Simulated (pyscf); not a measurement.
Single points on ωB97X-D3(BJ)/def2-SVP structures (PySCF, gas phase). Correlated levels are frozen-core, on RHF or UHF. ΔMP2 is the change of the MP2 total energy from the triple- to the quadruple-zeta basis.

**Question.** For `[CH3][C][Cl]` [singlet] → `[CH2]=[CH][Cl]`, a hydrogen shift (singlet surface; C–H broken, C–H formed), PBE/def2-TZVP gives ΔE‡ = 10.8 kcal/mol and ΔE = -56.9 kcal/mol (zero: the reactant's lowest minimum found). In which direction and how far do B3LYP-D3(BJ)/def2-TZVP, M06-2X/def2-TZVP, CCSD(T)/def2-TZVPP + ΔMP2(QZVPP) move these?

**Answer.** B3LYP-D3(BJ): ΔE‡ = 13.9 kcal/mol, ΔE = -57.1 kcal/mol; M06-2X: ΔE‡ = 11.9 kcal/mol, ΔE = -58.3 kcal/mol; CCSD(T): ΔE‡ = 13.8 kcal/mol, ΔE = -57.4 kcal/mol. PBE's barrier lies under all of them, by 1.1 to 3.0 kcal/mol. Its reaction energy is the least negative of the four, within 1.4 kcal/mol of the others. One saddle was located; it need not be the lowest between these sides. A restricted singlet here is unstable towards spin polarisation, as is usual where a triplet lies low; its energy is less safe. The CCSD(T) − MP2 part came from the unnamed code, without density fitting, on the same reference.
